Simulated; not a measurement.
A nudged elastic band was laid between two geometries of CH₃BCl (6 atoms, charge -1, multiplicity 1).

Level of theory: RKS r2SCAN-D4/def2-SVP.

* movable images: 7
* climbing image: yes
* spring: 5.0 eV/Å²
* optimiser: quadratic models (default)
* start path: IDPP
* force threshold: 0.05 eV/Å
* iteration limit: 38
* end points: relaxed

Initial state:

```xyz
6
Properties=species:S:1:pos:R:3
C -0.468 0.076 -0.669
B 0.493 -0.089 0.397
Cl 0.002 0.068 2.222
H -1.534 0.300 -0.513
H -0.181 -0.017 -1.728
H 1.688 -0.338 0.291
```

Final state:

```xyz
6
Properties=species:S:1:pos:R:3
C -0.469 0.076 -0.669
B 0.494 -0.089 0.397
Cl 0.002 0.066 2.221
H -0.181 -0.015 -1.728
H -1.534 0.299 -0.511
H 1.688 -0.337 0.290
```

Q: What changes between the two ends?

A: No bond is made or broken. The dihedral H5–C1–B2–Cl3 goes from -180 to 0°. The two ends are copies of one structure, up to a mirror image or an exchange of like atoms.

Q: Give the energies along the band, and the barrier.

A: The forces met the threshold. The highest image is number 4 of 0 to 8, 42.0 kcal/mol above the ends, which have the same energy within 2 meV. A vibrational analysis at the climbing image gives one clearly imaginary mode, 871i cm⁻¹: a first-order saddle point. Limits of this set-up: an anion without diffuse functions, the dipole of an ion depends on the origin.

```
image  path coordinate (Å)  energy (kcal/mol)  dihedral H5–C1–B2–Cl3 (°)
    0                 0.00                0.0                       -180
    1                 0.44                4.9                       -149
    2                 0.88               18.1                       -116
    3                 1.31               34.0                        -85
    4                 1.75               42.0                        -56
    5                 2.19               33.9                        -37
    6                 2.63               18.0                        -25
    7                 3.07                4.9                        -15
    8                 3.50                0.0                          0
```

Q: What is the geometry of the highest image?

A: 
```xyz
6
Properties=species:S:1:pos:R:3
C -0.343 0.452 -0.837
B 0.531 0.060 0.287
Cl 0.098 -1.263 1.763
H -1.310 0.837 -0.435
H -0.641 -0.468 -1.395
H 1.665 0.382 0.617
```

Q: What are the harmonic wavenumbers there?

A: 871i, 241, 366, 435, 591, 900, 1058, 1159, 1322, 2469, 2946, 2983 cm⁻¹.

The run took 4.1 min on 1 thread of Intel(R) Xeon(R) Processor @ 2.50GHz (Skylake/Cascade Lake), with other jobs on the host, peak memory 0.12 GiB.
